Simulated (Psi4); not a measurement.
**DLPNO-CCSD(T)/6-31G(d) (density fitting, density fitting for correlation, spherical functions, pno convergence loose, sweep point 1) run of CH2NP (SMILES NC#P)**

What is the energy change on altering one bond length of CH2NP at DLPNO-CCSD(T)/6-31G* (density fitting, density fitting for correlation, spherical functions, pno convergence loose, sweep point 1)? 

The calculation is run with Psi4 1.11.

## (1) The molecule

The species is CH2NP (5 atoms), meant as a singlet with charge 0. SMILES: `NC#P`. The shape is that of a GFN2-xTB optimisation.

Bond lengths: N1–C2 1.324 Å, C2–P3 1.558 Å, N1–H4 1.010 Å, N1–H5 1.010 Å. Angles: N1–C2–P3 176.6°, C2–N1–H4 117.7°, C2–N1–H5 117.8°, H4–N1–H5 115.1°.

## (2) The energy at DLPNO-CCSD(T)/6-31G(d) (density fitting, density fitting for correlation, spherical functions, pno convergence loose, sweep point 1)

input.dat reads:

```
memory 1.6 GB

molecule mol {
  0 1
  N     -0.249690     0.478770    -0.377010
  C      0.394120    -0.479830     0.270960
  P      1.223400    -1.594860     0.975620
  H     -1.046290     0.213630    -0.939020
  H     -0.321530     1.382290     0.069440
  units angstrom
  symmetry c1
}

set {
  puream          true
  scf_type        df
  num_frozen_docc 7
  pno_convergence loose
}

e_tot, wfn = energy('dlpno-ccsd(t)/6-31G*', return_wfn=True)
```

Command:

```bash
psi4 input.dat output.dat -n 1
```

output.dat:

```text
[...]
  Running in c1 symmetry.
[...]
  Nuclear repulsion =   82.017479554530979
[...]
  Multiplicity = 1
[...]
  Nalpha       = 15
  Nbeta        = 15
[...]
    Number of basis functions: 50
[...]
   @DF-RHF iter   1:  -434.09217798908668   -5.99367e-01   5.36435e-03 DIIS/ADIIS
[...]
    Orbital Energies [Eh]
    ---------------------
    Doubly Occupied:
       1A    -79.905644     2A    -15.612083     3A    -11.305190
       4A     -7.462052     5A     -5.355064     6A     -5.354048
       7A     -5.352832     8A     -1.252911     9A     -0.929617
      10A     -0.758238    11A     -0.728011    12A     -0.529042
      13A     -0.475636    14A     -0.361120    15A     -0.309657
[...]
  @DF-RHF Final Energy:  -434.14123725987065
   => Energetics <=
    Nuclear Repulsion Energy =             82.0174795545309792
    One-Electron Energy =                -760.9351456336048614
    Two-Electron Energy =                 244.7764288192032325
    Total Energy =                       -434.1412372598706497
[...]
 Multipole Moments:
 ------------------------------------------------------------------------------------
     Multipole            Electronic (a.u.)      Nuclear  (a.u.)        Total (a.u.)
 ------------------------------------------------------------------------------------
 L = 1.  Multiply by 2.5417464519 to convert [e a0] to [Debye]
 Dipole X            :          2.1065456           -3.0163167           -0.9097712
 Dipole Y            :         -2.8556578            3.7180455            0.8623877
 Dipole Z            :          1.8068529           -2.1525239           -0.3456711
 Magnitude           :                                                    1.3003402
[...]
   * WARNING: This answer will likely vary from one obtained by a energy('dlpno-mp2') call
                due to lack of a semi-canonical MP2 prescreening step in DLPNO-MP2, as well
[...]
  @LCCSD(T) iter   4:  -0.015897859288 -1.436e-07  5.014e-08        1
[...]
```

Wall time 9.9 s (1 thread of Intel Xeon 6975P-C (Granite Rapids), shared host); peak memory 0.31 GiB.

## (3) The distorted shape, same level

job.dat reads:

```
memory 1.6 GB

molecule {
  N     -0.090348     0.531805    -0.264592
  C      0.553462    -0.426795     0.383378
  P      1.382742    -1.541825     1.088038
  H     -1.046290     0.213630    -0.939020
  H     -0.162188     1.435325     0.181858
  symmetry c1
}

set {
  basis           6-31G*
  puream          true
  scf_type        df
  num_frozen_docc 7
  pno_convergence loose
}

energy_value, wavefunction = energy('dlpno-ccsd(t)', return_wfn=True)
```

Command:

```bash
psi4 -n 1 job.dat job.out
```

job.out:

```text
[...]
  Running in c1 symmetry.
[...]
  Nuclear repulsion =   81.166569493685458
[...]
  Multiplicity = 1
[...]
  Nalpha       = 15
  Nbeta        = 15
[...]
    Number of basis functions: 50
[...]
   @DF-RHF iter   1:  -434.05965695113161   -7.07767e-01   5.28577e-03 DIIS/ADIIS
[...]
    Orbital Energies [Eh]
    ---------------------
    Doubly Occupied:
       1A    -79.904834     2A    -15.627938     3A    -11.304670
       4A     -7.461316     5A     -5.354346     6A     -5.353311
       7A     -5.352063     8A     -1.233066     9A     -0.922440
      10A     -0.750628    11A     -0.673691    12A     -0.525337
      13A     -0.474787    14A     -0.357863    15A     -0.307882
[...]
  @DF-RHF Final Energy:  -434.11318855794354
   => Energetics <=
    Nuclear Repulsion Energy =             81.1665694936854578
    One-Electron Energy =                -759.3511727854580613
    Two-Electron Energy =                 244.0714147338291014
    Total Energy =                       -434.1131885579435448
[...]
 Multipole Moments:
 ------------------------------------------------------------------------------------
     Multipole            Electronic (a.u.)      Nuclear  (a.u.)        Total (a.u.)
 ------------------------------------------------------------------------------------
 L = 1.  Multiply by 2.5417464519 to convert [e a0] to [Debye]
 Dipole X            :          2.1900719           -3.1631036           -0.9730317
 Dipole Y            :         -2.8281640            3.6691894            0.8410254
 Dipole Z            :          1.8728240           -2.2560841           -0.3832601
 Magnitude           :                                                    1.3420144
[...]
   * WARNING: This answer will likely vary from one obtained by a energy('dlpno-mp2') call
                due to lack of a semi-canonical MP2 prescreening step in DLPNO-MP2, as well
[...]
  @LCCSD(T) iter   4:  -0.016353720171 -1.282e-07  5.069e-08        1
[...]
```

Wall time 11 s (1 thread of Intel Xeon 6975P-C (Granite Rapids), shared host); peak memory 0.31 GiB.

## (4) Results

Level: DLPNO-CCSD(T)/6-31G* (density fitting, density fitting for correlation, spherical functions, pno convergence loose, sweep point 1), 7 core orbitals frozen.

| quantity | value |
| --- | --- |
| first shape: total energy | -434.57322 Eh |
| first shape: HOMO energy (Hartree–Fock orbitals) | -8.43 eV |
| first shape: LUMO energy (Hartree–Fock orbitals) | 2.74 eV |
| first shape: HOMO–LUMO gap (Hartree–Fock orbitals) | 11.16 eV |
| first shape: correlation energy (7 core orbitals frozen) | -432.0 mEh |
| first shape: (T) correction | -15.90 mEh |
| first shape: T1 diagnostic | 0.019 |
| distorted shape: total energy | -434.55165 Eh |
| distorted shape: HOMO energy (Hartree–Fock orbitals) | -8.38 eV |
| distorted shape: LUMO energy (Hartree–Fock orbitals) | 2.51 eV |
| distorted shape: HOMO–LUMO gap (Hartree–Fock orbitals) | 10.89 eV |
| distorted shape: correlation energy (7 core orbitals frozen) | -438.5 mEh |
| distorted shape: (T) correction | -16.36 mEh |
| distorted shape: T1 diagnostic | 0.020 |
| energy change with the N1–H4 bond stretched from 1.010 to 1.212 Å | 0.587 eV |

**Reading.** With the N1–H4 bond stretched from 1.010 to 1.212 Å the energy rises by 0.59 eV (13.5 kcal/mol). The first shape isn't relaxed at this level, so the change isn't measured from a minimum. The triples (first shape) make up 3.7 % of the correlation energy. The triples (distorted shape) make up 3.7 % of the correlation energy.
